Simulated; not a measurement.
Geometry optimisation, RKS PBE-D4/cc-pVDZ.

Input file:

```yaml
crystal:
  periodic: [false, false, false]
  atoms:
    - { symbol: C, position_ang: [-0.5199, 0.9799, 0.0556] }
    - { symbol: C, position_ang: [-0.2195, -0.4052, 0.4238] }
    - { symbol: C, position_ang: [0.9246, -0.8787, -0.4089] }
    - { symbol: S, position_ang: [0.9001, -2.1334, -1.4871] }
    - { symbol: H, position_ang: [-0.8663, 1.0806, -1.0252] }
    - { symbol: H, position_ang: [-1.3958, 1.4068, 0.6582] }
    - { symbol: H, position_ang: [0.3139, 1.6959, 0.1899] }
    - { symbol: H, position_ang: [-1.05, -1.0339, 0.2898] }
    - { symbol: H, position_ang: [0.0842, -0.4197, 1.5211] }
    - { symbol: H, position_ang: [1.9117, -0.3435, -0.2143] }
basis:
  gaussian: { orbitals: cc-pVDZ }
hamiltonian:
  xc: pbe
  dispersion: d4
relax:
  f_tol: 0.015
  max_steps: 40
```

Run as:

```bash
$ dft run input.yaml --threads 1 --pin off --max-ram 2048MiB --backend cpu --events-out ev --progress --plain --runs-dir out
```

Q: Where does it end, and by what steps?

A: It converged. After 6 steps the energy has fallen by 0.235 eV; C1 moved furthest, 0.08 Å.

| step | energy less start (eV) | largest force component (eV/Å) | accepted |
| --- | --- | --- | --- |
| 0 | 0.0000 | 2.860 | yes |
| 1 | -0.1337 | 1.193 | yes |
| 2 | -0.2116 | 0.615 | yes |
| 3 | -0.2281 | 0.433 | yes |
| 4 | -0.2343 | 0.047 | yes |
| 5 | -0.2347 | 0.022 | yes |
| 6 | -0.2348 | 0.008 | yes |

```xyz
10
Properties=species:S:1:pos:R:3
C -0.556 1.047 0.048
C -0.207 -0.409 0.411
C 0.954 -0.914 -0.390
S 0.937 -2.172 -1.439
H -0.885 1.120 -1.008
H -1.375 1.422 0.693
H 0.317 1.719 0.181
H -1.079 -1.078 0.266
H 0.082 -0.450 1.487
H 1.895 -0.336 -0.248
```

The run took 23 s on 1 thread of Arm Neoverse V1, on a shared host, peak memory 0.12 GiB.
